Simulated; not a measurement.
Job for the program: R-B97M-V/def2-TZVPPD on F2H2 (a complex). Files ending in .json are basis or fitting sets from the Basis Set Exchange.

Input:
```yaml
crystal:
  periodic: [false, false, false]
  atoms:
    - {symbol: F, position_ang: [-0.08442001, 0.71660412, -0.14915627]}
    - {symbol: H, position_ang: [-0.04780698, 0.55089004, 0.76703706]}
    - {symbol: F, position_ang: [0.35562060, -0.06591270, 2.41515357]}
    - {symbol: H, position_ang: [1.03050002, -0.70268428, 2.41247100]}
basis:
  gaussian:
    orbitals: def2-TZVPPD.json
hamiltonian:
  xc: {name: B97M-V}
scf: {lower_state_search: off}
```

The head of its log:

```
WARN dft: RAYON_NUM_THREADS=2 ignored (pool sized by the plan → 2); use --threads N
Functional definition: B97M-V
these checks for a lower state are left out or cut short: stability, starts, cluster_reference, orbital_swaps, neighbouring_geometries, increment
integrals: 0.02 GiB planned
512 factors; their error is unknown
mean field: 0.28 GiB planned
mean field evaluation 1: about -5464.3707 eV, gradient 4.5e1 eV
mean field evaluation 2: about -5459.5626 eV, gradient 7.4e1 eV
```

Task: What total energy does the run end on?

Result: -200.9131 hartree.
